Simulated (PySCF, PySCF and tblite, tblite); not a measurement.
**C5H8: conformers and averaged spectra**

Aim: find the conformers of C5H8 (`C#CCCC`), weigh them, and average their properties.

Programs: PySCF 2.14.0 with density-fitted response routines of our own, and tblite 0.8.0. All values are computed, except where a source is named. Atoms count from 0 throughout.

### 1 The molecule as given

13 atoms, charge 0, multiplicity 1; geometry from: MMFF94s geometry.

Bonds of the start (Å): C0–C1 1.20, C0–H5 1.06, C1–C2 1.47, C2–C3 1.54, C2–H6 1.10, C2–H7 1.09, C3–C4 1.51, C3–H8 1.10, C3–H9 1.10, C4–H10 1.10, C4–H11 1.10, C4–H12 1.10.

### 2 GFN2-xTB relaxation, conformer 1

The job: settings as JSON, then the geometry in Å.

```
{"job": {"xc": "GFN2-xTB", "basis": "xTB", "kind": "relax"}, "charge": 0, "multiplicity": 1}
C      2.254300    -0.652000    -1.290400
C      1.548000    -0.280200    -0.388600
C      0.718600     0.159700     0.742900
C     -0.749600    -0.256500     0.565500
C     -1.459900     0.464700    -0.550700
H      2.855100    -0.973300    -2.100500
H      0.773000     1.255800     0.839700
H      1.104800    -0.261700     1.674400
H     -1.278300    -0.058200     1.509600
H     -0.816900    -1.346800     0.408200
H     -2.513500     0.163500    -0.599900
H     -1.012000     0.233900    -1.526900
H     -1.428000     1.551600    -0.398500
```

Command:

```sh
OMP_NUM_THREADS=1 python ens_run.py task.json out
```

The driver reads the study from task.json and runs its stages one after another.

Standard output:

```text
step      E/eV     max force
  0    -400.26420    0.798
  1    -400.28185    0.850
  2    -400.27930    1.445
  3    -400.29188    0.258
  4    -400.29546    0.218
  5    -400.29842    0.215
  6    -400.29926    0.099
  7    -400.29986    0.078
  8    -400.30024    0.091
  9    -400.30052    0.059
 10    -400.30077    0.052
 11    -400.30110    0.060
 12    -400.30149    0.089
 13    -400.30184    0.077
 14    -400.30209    0.044
 15    -400.30230    0.041
 16    -400.30252    0.054
 17    -400.30275    0.046
 18    -400.30298    0.042
 19    -400.30323    0.042
 20    -400.30351    0.062
 21    -400.30377    0.063
 22    -400.30400    0.037
 23    -400.30400    0.037
 24    -400.30409    0.062
 25    -400.30429    0.050
 26    -400.30438    0.031
 27    -400.30448    0.038
 28    -400.30457    0.036
 29    -400.30468    0.032
 30    -400.30478    0.030
 31    -400.30488    0.036
 32    -400.30498    0.033
 33    -400.30508    0.030
 34    -400.30519    0.027
 35    -400.30528    0.022
 36    -400.30534    0.022
 37    -400.30538    0.020
 38    -400.30543    0.021
 39    -400.30550    0.025
 40    -400.30558    0.027
 41    -400.30568    0.033
 42    -400.30579    0.035
 43    -400.30590    0.030
 44    -400.30602    0.033
 45    -400.30613    0.028
 46    -400.30621    0.020
 47    -400.30627    0.018
 48    -400.30630    0.015
 49    -400.30633    0.014
 50    -400.30636    0.014
 51    -400.30639    0.013
 52    -400.30641    0.011
 53    -400.30642    0.008
 54    -400.30643    0.008
 55    -400.30645    0.010
 56    -400.30646    0.009
 57    -400.30647    0.007
 58    -400.30648    0.006
 59    -400.30648    0.007
 60    -400.30649    0.008
 61    -400.30650    0.009
 62    -400.30650    0.006
 63    -400.30651    0.005
 64    -400.30651    0.004
```

Relaxing gained 0.042 eV and moved the atoms by 0.08 Å on average (rms).

**GFN2-xTB relaxation, conformer 2**

The job: settings as JSON, then the geometry in Å.

```
{"job": {"xc": "GFN2-xTB", "basis": "xTB", "kind": "relax"}, "charge": 0, "multiplicity": 1}
C      3.004600    -0.372600     0.210100
C      1.802400    -0.524600     0.262000
C      0.361600    -0.732200     0.349800
C     -0.391600     0.610800     0.255600
C     -1.897900     0.405700     0.348000
H      4.045800    -0.228700     0.154500
H      0.101900    -1.234300     1.280700
H      0.037500    -1.380100    -0.466700
H     -0.136500     1.112700    -0.671900
H     -0.075900     1.262000     1.084700
H     -2.256300    -0.219900    -0.485600
H     -2.411900     1.370000     0.281500
H     -2.188100    -0.068400     1.293400
```

Standard output:

```text
step      E/eV     max force
  0    -400.27292    1.649
  1    -400.23522    4.102
  2    -400.29743    0.226
  3    -400.30020    0.164
  4    -400.30406    0.142
  5    -400.30503    0.088
  6    -400.30567    0.053
  7    -400.30591    0.036
  8    -400.30591    0.036
  9    -400.30598    0.037
 10    -400.30602    0.151
 11    -400.30614    0.050
 12    -400.30618    0.035
 13    -400.30628    0.027
 14    -400.30634    0.026
 15    -400.30639    0.029
 16    -400.30643    0.024
 17    -400.30646    0.018
 18    -400.30649    0.017
 19    -400.30651    0.013
 20    -400.30653    0.013
 21    -400.30654    0.009
 22    -400.30655    0.009
 23    -400.30656    0.007
 24    -400.30656    0.004
```

Gain 0.034 eV; displacement 0.02 Å root mean square.

### 3 DFT optimisation, start 1: PBE0-D3(BJ)/def2-SVP

The job: settings as JSON, then the geometry in Å.

```
{"job": {"kind": "geom", "xc": "PBE0", "basis": "def2-SVP", "d3": "d3bj", "grid": 1, "maxiter": 40}, "charge": 0, "multiplicity": 1}
C      2.157004    -0.629810    -1.306258
C      1.513335    -0.263379    -0.366614
C      0.710291     0.160430     0.762296
C     -0.755372    -0.259694     0.599923
C     -1.417764     0.451309    -0.573257
H      2.730518    -0.945216    -2.125761
H      0.773684     1.249000     0.853993
H      1.124887    -0.283685     1.672374
H     -1.293066    -0.026239     1.522024
H     -0.802754    -1.340203     0.446327
H     -2.445926     0.117151    -0.692455
H     -0.876014     0.242645    -1.493260
H     -1.423212     1.528178    -0.414657
```

Standard output:

```text
step      E/eV     max force
  0     -5303.48338   1.2747
  1     -5303.53826   0.1796
  2     -5303.53889   0.0683
  3     -5303.53986   0.0173
```

Wall time 10 s (1 thread of AMD EPYC 9R45, shared host); peak memory 0.44 GiB.

Relaxing gained 0.056 eV and moved the atoms by 0.05 Å on average (rms).

### 4 DFT optimisation, start 2: PBE0-D3(BJ)/def2-SVP

The job: settings as JSON, then the geometry in Å.

```
{"job": {"kind": "geom", "xc": "PBE0", "basis": "def2-SVP", "d3": "d3bj", "grid": 1, "maxiter": 40}, "charge": 0, "multiplicity": 1}
C      2.974151    -0.365436     0.209160
C      1.792133    -0.540044     0.272036
C      0.357560    -0.724786     0.346079
C     -0.387653     0.611703     0.264238
C     -1.895237     0.408096     0.342668
H      4.012167    -0.225499     0.155054
H      0.113030    -1.226039     1.287748
H      0.041314    -1.373817    -0.476384
H     -0.130505     1.109401    -0.673546
H     -0.059066     1.256633     1.082267
H     -2.239615    -0.220827    -0.476132
H     -2.413444     1.362359     0.282204
H     -2.169223    -0.071256     1.280675
```

Standard output:

```text
step      E/eV     max force
  0     -5303.47746   1.2449
  1     -5303.53040   0.1755
  2     -5303.53119   0.0228
```

It took 7.3 s on 1 thread of AMD EPYC 9R45, shared host; peak memory 0.43 GiB.

Relaxing gained 0.054 eV and moved the atoms by 0.03 Å on average (rms).

### 5 Shieldings, conformer 1: PBE0/pcSseg-1

The job: settings as JSON, then the geometry in Å.

```
{"job": {"xc": "PBE0", "basis": "pcSseg-1", "kind": "nmr", "pop": true}, "charge": 0, "multiplicity": 1}
C      2.210620    -0.612141    -1.320001
C      1.539950    -0.265811    -0.372361
C      0.710960     0.135841     0.758180
C     -0.766818    -0.240723     0.599752
C     -1.443282     0.443729    -0.575719
H      2.810036    -0.918487    -2.156491
H      0.802933     1.227721     0.897042
H      1.116952    -0.323202     1.675327
H     -1.286236     0.016513     1.537416
H     -0.842858    -1.335277     0.492807
H     -2.495016     0.134019    -0.666758
H     -0.935660     0.198682    -1.521211
H     -1.425971     1.539622    -0.463307
```

Standard output:

```text
coarse grid: 10392 points
cycle   1  E = -194.9367875424  dE =  3.685e-01  |g| = 3.847e-01  |ddm| = 3.175e+00
cycle   2  E = -194.9405461469  dE = -3.759e-03  |g| = 3.722e-01  |ddm| = 8.394e-01
cycle   3  E = -194.9771820550  dE = -3.664e-02  |g| = 3.573e-02  |ddm| = 3.638e-01
cycle   4  E = -194.9774355758  dE = -2.535e-04  |g| = 1.397e-02  |ddm| = 4.141e-02
cycle   5  E = -194.9774839274  dE = -4.835e-05  |g| = 2.944e-03  |ddm| = 1.557e-02
cycle   6  E = -194.9774860447  dE = -2.117e-06  |g| = 8.856e-04  |ddm| = 3.640e-03
final grid: 99016 points
cycle   7  E = -195.0092377502  dE = -2.465e-05  |g| = 6.328e-03  |ddm| = 3.253e-02
cycle   8  E = -195.0092356247  dE =  2.126e-06  |g| = 7.058e-03  |ddm| = 1.136e-02
cycle   9  E = -195.0092482256  dE = -1.260e-05  |g| = 6.880e-04  |ddm| = 5.745e-03
cycle  10  E = -195.0092483164  dE = -9.072e-08  |g| = 3.494e-04  |ddm| = 6.978e-04
cycle  11  E = -195.0092483443  dE = -2.797e-08  |g| = 9.620e-05  |ddm| = 2.896e-04
cycle  12  E = -195.0092483467  dE = -2.359e-09  |g| = 1.403e-05  |ddm| = 8.703e-05
cycle  13  E = -195.0092483467  dE = -4.746e-11  |g| = 2.988e-06  |ddm| = 1.532e-05
converged SCF energy = -195.0092483467

GIAO shielding tensors (ppm)
atom      isotropic    diamagn.    paramagn.     s11        s22        s33       span
  0 C      109.210     257.970    -148.760     33.842     39.587    254.202    220.359
  1 C       97.336     263.786    -166.449     -4.846      2.653    294.202    299.049
  2 C      162.421     246.706     -84.285    150.445    162.527    174.292     23.847
  3 C      159.973     246.671     -86.698    154.167    156.660    169.091     14.924
  4 C      170.236     247.051     -76.815    157.281    168.725    184.702     27.421
  5 H       29.453      32.908      -3.454     24.253     24.499     39.608     15.355
  6 H       29.321      28.610       0.711     24.772     28.197     34.995     10.223
  7 H       28.899      27.477       1.422     23.371     27.939     35.386     12.014
  8 H       29.977      29.915       0.062     24.953     28.527     36.451     11.498
  9 H       29.901      30.261      -0.360     25.551     28.606     35.547      9.997
 10 H       30.215      28.436       1.779     25.794     27.451     37.401     11.607
 11 H       29.689      29.983      -0.294     24.972     29.627     34.468      9.497
 12 H       30.617      29.502       1.115     26.834     28.156     36.862     10.028
```

It took 6.3 s on 1 thread of AMD EPYC 9R45, shared host; peak memory 0.61 GiB.

Key values: HOMO -7.63 eV, LUMO 1.02 eV; dipole 0.76 D.

### 6 Single-point energy, conformer 1: PBE0/def2-TZVP

The job, as its differences from that of step 5:

```diff
@@ -1,2 +1,2 @@
-{"job": {"xc": "PBE0", "basis": "pcSseg-1", "kind": "nmr", "pop": true}, "charge": 0, "multiplicity": 1}
+{"job": {"xc": "PBE0", "basis": "def2-TZVP", "kind": "sp"}, "charge": 0, "multiplicity": 1}
 C      2.210620    -0.612141    -1.320001
```

Standard output:

```text
coarse grid: 10392 points
cycle   1  E = -195.0686748594  dE =  3.597e-01  |g| = 4.136e-01  |ddm| = 2.936e+00
cycle   2  E = -195.0690655953  dE = -3.907e-04  |g| = 4.116e-01  |ddm| = 8.194e-01
cycle   3  E = -195.1136814686  dE = -4.462e-02  |g| = 3.915e-02  |ddm| = 4.301e-01
cycle   4  E = -195.1139392362  dE = -2.578e-04  |g| = 2.120e-02  |ddm| = 4.779e-02
cycle   5  E = -195.1140207106  dE = -8.147e-05  |g| = 1.084e-02  |ddm| = 1.837e-02
cycle   6  E = -195.1140488453  dE = -2.813e-05  |g| = 2.683e-03  |ddm| = 7.544e-03
cycle   7  E = -195.1140505976  dE = -1.752e-06  |g| = 3.503e-04  |ddm| = 2.634e-03
final grid: 99016 points
cycle   8  E = -195.1024458717  dE = -5.151e-05  |g| = 6.565e-03  |ddm| = 1.196e-01
cycle   9  E = -195.1024423096  dE =  3.562e-06  |g| = 7.482e-03  |ddm| = 1.243e-02
cycle  10  E = -195.1024560622  dE = -1.375e-05  |g| = 1.625e-03  |ddm| = 6.291e-03
cycle  11  E = -195.1024566646  dE = -6.024e-07  |g| = 4.743e-04  |ddm| = 1.123e-03
cycle  12  E = -195.1024567171  dE = -5.250e-08  |g| = 1.112e-04  |ddm| = 3.986e-04
cycle  13  E = -195.1024567202  dE = -3.081e-09  |g| = 2.061e-05  |ddm| = 1.113e-04
cycle  14  E = -195.1024567203  dE = -1.020e-10  |g| = 3.814e-06  |ddm| = 2.887e-05
converged SCF energy = -195.1024567203
```

It took 5.3 s on 1 thread of AMD EPYC 9R45, shared host; peak memory 0.88 GiB.

In short: HOMO -7.61 eV, LUMO 0.86 eV; dipole 0.82 D.

### 7 Shieldings, conformer 2: PBE0/pcSseg-1

The job: settings as JSON, then the geometry in Å.

```
{"job": {"xc": "PBE0", "basis": "pcSseg-1", "kind": "nmr", "pop": false}, "charge": 0, "multiplicity": 1}
C      3.014257    -0.385158     0.209349
C      1.814389    -0.539162     0.271150
C      0.368851    -0.704960     0.343731
C     -0.405663     0.613477     0.264622
C     -1.908779     0.408481     0.343237
H      4.078390    -0.249216     0.154808
H      0.114301    -1.228519     1.282424
H      0.043216    -1.375374    -0.471422
H     -0.138936     1.127138    -0.673536
H     -0.067317     1.274226     1.079526
H     -2.270863    -0.228631    -0.479837
H     -2.447192     1.366079     0.283477
H     -2.199040    -0.077892     1.288538
```

Standard output:

```text
coarse grid: 10392 points
cycle   1  E = -194.9378344250  dE =  3.688e-01  |g| = 3.806e-01  |ddm| = 3.241e+00
cycle   2  E = -194.9437929468  dE = -5.959e-03  |g| = 3.568e-01  |ddm| = 8.583e-01
cycle   3  E = -194.9773976528  dE = -3.360e-02  |g| = 3.585e-02  |ddm| = 3.414e-01
cycle   4  E = -194.9775801236  dE = -1.825e-04  |g| = 2.301e-02  |ddm| = 4.565e-02
cycle   5  E = -194.9776866499  dE = -1.065e-04  |g| = 1.027e-02  |ddm| = 2.094e-02
cycle   6  E = -194.9777114387  dE = -2.479e-05  |g| = 2.265e-03  |ddm| = 8.499e-03
cycle   7  E = -194.9777127944  dE = -1.356e-06  |g| = 1.869e-04  |ddm| = 1.880e-03
final grid: 99016 points
cycle   8  E = -195.0091886163  dE = -2.434e-05  |g| = 6.339e-03  |ddm| = 3.154e-02
cycle   9  E = -195.0091860804  dE =  2.536e-06  |g| = 7.127e-03  |ddm| = 1.141e-02
cycle  10  E = -195.0091989670  dE = -1.289e-05  |g| = 1.299e-03  |ddm| = 6.032e-03
cycle  11  E = -195.0091993735  dE = -4.065e-07  |g| = 3.196e-04  |ddm| = 1.063e-03
cycle  12  E = -195.0091993969  dE = -2.344e-08  |g| = 8.607e-05  |ddm| = 2.860e-04
cycle  13  E = -195.0091993988  dE = -1.881e-09  |g| = 9.657e-06  |ddm| = 8.293e-05
cycle  14  E = -195.0091993988  dE = -1.910e-11  |g| = 2.957e-06  |ddm| = 9.750e-06
converged SCF energy = -195.0091993988

GIAO shielding tensors (ppm)
atom      isotropic    diamagn.    paramagn.     s11        s22        s33       span
  0 C      110.591     258.171    -147.580     39.047     39.182    253.544    214.498
  1 C       97.143     258.921    -161.779     -5.726      0.771    296.383    302.109
  2 C      161.427     249.231     -87.804    144.239    159.300    180.742     36.503
  3 C      158.032     247.283     -89.251    144.673    157.945    171.478     26.805
  4 C      168.280     245.751     -77.472    157.486    161.426    185.927     28.441
  5 H       29.470      32.916      -3.446     24.435     24.449     39.527     15.093
  6 H       29.298      28.328       0.969     24.194     29.538     34.161      9.967
  7 H       29.298      29.235       0.062     24.195     29.537     34.162      9.967
  8 H       29.810      30.958      -1.148     25.213     29.617     34.602      9.389
  9 H       29.810      30.468      -0.658     25.214     29.617     34.600      9.386
 10 H       30.463      28.965       1.498     26.401     28.601     36.389      9.988
 11 H       30.078      27.729       2.350     25.655     27.331     37.250     11.596
 12 H       30.462      28.480       1.982     26.400     28.596     36.390      9.990
```

Wall time 5.4 s (1 thread of AMD EPYC 9R45, shared host); peak memory 0.62 GiB.

This run: HOMO -7.63 eV, LUMO 1.12 eV; dipole 0.85 D.

### 8 Single-point energy, conformer 2: PBE0/def2-TZVP

The job, as its differences from that of step 7:

```diff
@@ -1,2 +1,2 @@
-{"job": {"xc": "PBE0", "basis": "pcSseg-1", "kind": "nmr", "pop": false}, "charge": 0, "multiplicity": 1}
+{"job": {"xc": "PBE0", "basis": "def2-TZVP", "kind": "sp"}, "charge": 0, "multiplicity": 1}
 C      3.014257    -0.385158     0.209349
```

Standard output:

```text
coarse grid: 10392 points
cycle   1  E = -195.0702824478  dE =  3.597e-01  |g| = 4.089e-01  |ddm| = 3.182e+00
cycle   2  E = -195.0738065813  dE = -3.524e-03  |g| = 3.927e-01  |ddm| = 8.509e-01
cycle   3  E = -195.1144154693  dE = -4.061e-02  |g| = 3.366e-02  |ddm| = 4.322e-01
cycle   4  E = -195.1145912868  dE = -1.758e-04  |g| = 1.987e-02  |ddm| = 3.899e-02
cycle   5  E = -195.1146808225  dE = -8.954e-05  |g| = 6.296e-03  |ddm| = 1.703e-02
cycle   6  E = -195.1146875111  dE = -6.689e-06  |g| = 3.354e-03  |ddm| = 6.022e-03
cycle   7  E = -195.1146903527  dE = -2.842e-06  |g| = 2.427e-04  |ddm| = 2.299e-03
final grid: 99016 points
cycle   8  E = -195.1026274889  dE = -5.067e-05  |g| = 6.426e-03  |ddm| = 1.112e-01
cycle   9  E = -195.1026256321  dE =  1.857e-06  |g| = 6.900e-03  |ddm| = 1.160e-02
cycle  10  E = -195.1026375939  dE = -1.196e-05  |g| = 1.043e-03  |ddm| = 5.788e-03
cycle  11  E = -195.1026378101  dE = -2.162e-07  |g| = 5.098e-04  |ddm| = 8.898e-04
cycle  12  E = -195.1026378694  dE = -5.932e-08  |g| = 1.379e-04  |ddm| = 3.705e-04
cycle  13  E = -195.1026378742  dE = -4.777e-09  |g| = 1.558e-05  |ddm| = 1.240e-04
cycle  14  E = -195.1026378742  dE = -5.690e-11  |g| = 2.891e-06  |ddm| = 1.970e-05
converged SCF energy = -195.1026378742
```

Run time: 4.9 s. Hardware: 1 thread of AMD EPYC 9R45, shared host; peak memory 0.88 GiB.

Key values: HOMO -7.61 eV, LUMO 0.93 eV; dipole 0.90 D.

### 9 Couplings, conformer 1: B3LYP/pcSseg-1+pcJ-1

The job: settings as JSON, then the geometry in Å.

```
{"job": {"xc": "B3LYP", "basis": {"default": "pcSseg-1", "H": "pcJ-1"}, "nuclei": ["H", "F", "P", "Si", "B"], "kind": "j"}, "charge": 0, "multiplicity": 1}
C      2.210620    -0.612141    -1.320001
C      1.539950    -0.265811    -0.372361
C      0.710960     0.135841     0.758180
C     -0.766818    -0.240723     0.599752
C     -1.443282     0.443729    -0.575719
H      2.810036    -0.918487    -2.156491
H      0.802933     1.227721     0.897042
H      1.116952    -0.323202     1.675327
H     -1.286236     0.016513     1.537416
H     -0.842858    -1.335277     0.492807
H     -2.495016     0.134019    -0.666758
H     -0.935660     0.198682    -1.521211
H     -1.425971     1.539622    -0.463307
```

Standard output:

```text
coarse grid: 10392 points
cycle   1  E = -195.1820319806  dE =  3.246e-01  |g| = 4.403e-01  |ddm| = 3.059e+00
cycle   2  E = -195.1744073526  dE =  7.625e-03  |g| = 4.735e-01  |ddm| = 8.515e-01
cycle   3  E = -195.2346161416  dE = -6.021e-02  |g| = 4.450e-02  |ddm| = 4.429e-01
cycle   4  E = -195.2349685529  dE = -3.524e-04  |g| = 2.159e-02  |ddm| = 5.257e-02
cycle   5  E = -195.2350485200  dE = -7.997e-05  |g| = 1.249e-02  |ddm| = 2.231e-02
cycle   6  E = -195.2350855265  dE = -3.701e-05  |g| = 3.463e-03  |ddm| = 9.687e-03
cycle   7  E = -195.2350884970  dE = -2.970e-06  |g| = 3.138e-04  |ddm| = 2.924e-03
final grid: 99016 points
cycle   8  E = -195.2779250018  dE = -3.033e-05  |g| = 4.917e-03  |ddm| = 2.772e-02
cycle   9  E = -195.2779216642  dE =  3.338e-06  |g| = 6.080e-03  |ddm| = 8.764e-03
cycle  10  E = -195.2779309825  dE = -9.318e-06  |g| = 1.151e-03  |ddm| = 5.166e-03
cycle  11  E = -195.2779312845  dE = -3.020e-07  |g| = 3.487e-04  |ddm| = 9.357e-04
cycle  12  E = -195.2779313125  dE = -2.805e-08  |g| = 9.634e-05  |ddm| = 2.838e-04
cycle  13  E = -195.2779313149  dE = -2.367e-09  |g| = 1.382e-05  |ddm| = 8.914e-05
cycle  14  E = -195.2779313150  dE = -4.616e-11  |g| = 2.798e-06  |ddm| = 1.563e-05
converged SCF energy = -195.2779313150

Indirect spin-spin couplings (Hz)
  i      j    bonds     total        FC       PSO       DSO        SD
  5 H    6 H    4     -4.236    -3.989     1.287    -1.533         -
  5 H    7 H    4     -4.359    -4.109     1.292    -1.542         -
  5 H    8 H    5     -0.219     0.004     1.085    -1.308         -
  5 H   10 H    6     -0.186    -0.013     0.693    -0.866         -
  5 H   12 H    6     -0.198    -0.018     0.624    -0.804         -
  6 H    7 H    2    -19.364   -19.327     2.046    -2.082         -
  6 H    8 H    3      3.773     3.845     0.372    -0.445         -
  6 H    9 H    3     14.914    15.294     2.424    -2.804         -
  6 H   10 H    4     -0.519    -0.292     1.307    -1.534         -
  6 H   11 H    4     -0.408    -0.275     0.435    -0.568         -
  7 H    8 H    3      4.732     4.771     0.144    -0.183         -
  7 H    9 H    3      3.351     3.429     0.361    -0.439         -
  7 H   10 H    4      1.615     1.825     1.487    -1.696         -
  7 H   11 H    4     -0.776    -0.514     1.425    -1.687         -
  7 H   12 H    4     -0.540    -0.321     1.282    -1.501         -
  8 H    9 H    2    -14.843   -14.789     2.068    -2.122         -
  8 H   10 H    3      3.417     3.566     0.476    -0.625         -
  8 H   11 H    3     16.623    17.043     2.430    -2.850         -
  8 H   12 H    3      4.573     4.708     0.456    -0.591         -
  9 H   10 H    3      3.948     4.068     0.384    -0.505         -
  9 H   11 H    3      3.996     4.119     0.445    -0.568         -
  9 H   12 H    3     16.220    16.639     2.433    -2.852         -
 10 H   11 H    2    -14.475   -14.334     2.420    -2.561         -
 10 H   12 H    2    -14.316   -14.166     2.444    -2.594         -
 11 H   12 H    2    -13.983   -13.863     2.309    -2.429         -
```

It took 7.5 s on 1 thread of AMD EPYC 9R45, shared host; peak memory 0.76 GiB.

In short: HOMO -7.38 eV, LUMO 0.74 eV; dipole 0.74 D.

[end of part 1 of 2]
